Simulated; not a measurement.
# CH2F2 (difluoromethane) at RPA@PBE/aug-cc-pVDZ

Aim: the energy change on altering one bond length of CH2F2 (difluoromethane) at RPA@PBE/aug-cc-pVDZ, from 2 runs. 

The results are computed with an electronic-structure code.

### 1 The system as given

CH2F2 has 5 atoms, charge 0, and is taken as a singlet. As SMILES, `FCF`. Geometry: relaxed at PBE0-D4/def2-TZVP.

Bond lengths: F1–C2 1.351 Å, C2–F3 1.351 Å, C2–H4 1.093 Å, C2–H5 1.094 Å. Angles: F1–C2–F3 108.6°, F1–C2–H4 108.8°, F1–C2–H5 108.8°, F3–C2–H4 108.8°, F3–C2–H5 108.8°, H4–C2–H5 113.0°.

### 2 A single-point energy at RPA@PBE/aug-cc-pVDZ

The input, input.yaml:

```yaml
crystal:
  periodic: [false, false, false]
  atoms:
    - {symbol: F, position_ang: [-1.073300, 0.191200, 0.698300]}
    - {symbol: C, position_ang: [0.010100, -0.016900, -0.082300]}
    - {symbol: F, position_ang: [1.090500, -0.179200, 0.713200]}
    - {symbol: H, position_ang: [-0.142700, -0.932900, -0.659500]}
    - {symbol: H, position_ang: [0.165300, 0.864200, -0.711100]}
basis:
  gaussian:
    orbitals: aug-cc-pVDZ
hamiltonian:
  xc: {name: PBE}
correlation:
  method: rpa
  frozen_orbitals: {C: 1, F: 1, H: 0}
accuracy: high
```

Command:

```sh
$ dft run input.yaml --threads 1 --pin off --max-ram 3480MiB --events-out events.jsonl --progress --plain --runs-dir runs
```

Standard output:

```text
Warning: RAYON_NUM_THREADS=1 ignored (pool sized by the plan → 1); use --threads N
Functional definition: PBE
  name "PBE"
  parameter kappa = 0.804
  parameter beta = 0.06672455060314922
  exchange = pbe_x(kappa = kappa, mu = beta*pi^2/3)
  correlation = pbe_c(beta = beta)
1767 factors; integrals over basis functions are off by at most 3.2e-9 eV
mean field evaluation 1: about -6495.2607 eV, gradient 3.3e1 eV
mean field evaluation 2: about -6495.2559 eV, gradient 3.3e1 eV
mean field evaluation 4: about -6497.3806 eV, gradient 6.2e0 eV
mean field evaluation 8: about -6497.4470 eV, gradient 2.1e-1 eV
mean field evaluation 16: about -6497.4471 eV, gradient 3.0e-7 eV
mean field -6497.44711151 eV, -238.7767772201 hartree, gradient 7.2e-8 eV, S^2 0.000000; 0 other end points of the search recorded, 0 dependent functions left out
3 core orbitals not correlated: weight in the atoms' cores, before any rotation towards them, 1.000 or more for the frozen orbitals, at most 0.000 for the correlated occupied ones
reference -6473.58193184 eV, -237.8997480438 hartree; 10, 10 occupied and 74, 74 virtual orbitals, 1767 factors
Total energy: -6496.30708698 eV, -238.7348820915 hartree
```

Run time: 7.2 s. Hardware: 1 thread of Arm Neoverse V1, shared host; peak memory 0.26 GiB.

### 3 The distorted shape, same level

The input, input.yaml:

```yaml
basis:
  gaussian: {orbitals: aug-cc-pVDZ}
crystal:
  periodic: [false, false, false]
  atoms:
    - symbol: F
      position_ang: [-1.259544, -0.866143, 1.452876]
    - symbol: C
      position_ang: [-0.176144, -1.074243, 0.672276]
    - symbol: F
      position_ang: [0.904256, -1.236543, 1.467776]
    - symbol: H
      position_ang: [-0.328944, -1.990243, 0.095076]
    - symbol: H
      position_ang: [0.165300, 0.864200, -0.711100]
accuracy: high
correlation: {method: rpa, frozen_orbitals: {C: 1, F: 1, H: 0}}
hamiltonian: {xc: pbe}
```

Command:

```sh
$ dft run input.yaml --threads 1 --pin off --max-ram 3480MiB --events-out events.jsonl --progress --plain --runs-dir runs
```

Standard output, cut to the lines that bear on the results:

```text
Warning: RAYON_NUM_THREADS=1 ignored (pool sized by the plan → 1); use --threads N
Functional definition: PBE
  name "PBE"
[...]
1782 factors; integrals over basis functions are off by at most 2.9e-9 eV
[...]
mean field -6493.27483984 eV, -238.6234490643 hartree, gradient 8.8e-9 eV, S^2 0.000000; 1 other end points of the search recorded, 0 dependent functions left out; unrestricted orbitals would lower it
unrestricted determinant -6470.72628748 eV, -237.7948050490 hartree, S^2 0.9113
3 core orbitals not correlated: weight in the atoms' cores, before any rotation towards them, 1.000 or more for the frozen orbitals, at most 0.000 for the correlated occupied ones
reference -6467.41301345 eV, -237.6730444743 hartree; 10, 10 occupied and 74, 74 virtual orbitals, 1782 factors
Total energy: -6492.11545518 eV, -238.5808424639 hartree
```

Run time: 9.6 s. Hardware: 1 thread of Arm Neoverse V1, shared host; peak memory 0.3 GiB.

### 4 Summary of results

Level: RPA@PBE/aug-cc-pVDZ, 3 core orbitals frozen.

| quantity | value |
| --- | --- |
| first shape: total energy | -238.73488 Eh |
| first shape: RPA correlation energy (valence) | -835.1 mEh |
| distorted shape: total energy | -238.58084 Eh |
| distorted shape: RPA correlation energy (valence) | -907.8 mEh |
| energy change with the C2–H5 bond stretched from 1.094 to 2.406 Å | 4.192 eV |

One bond (distorted shape) is far stretched, which a spin-restricted single reference describes badly; a broken-symmetry solution may lie lower. With the C2–H5 bond stretched from 1.094 to 2.406 Å the energy rises by 4.19 eV (404 kJ/mol). The first shape isn't relaxed at this level, so the change isn't measured from a minimum. A restricted reference can't describe the breaking bond well at this length. The restricted solution (distorted shape) is unstable to spin breaking: an unrestricted one lies lower.
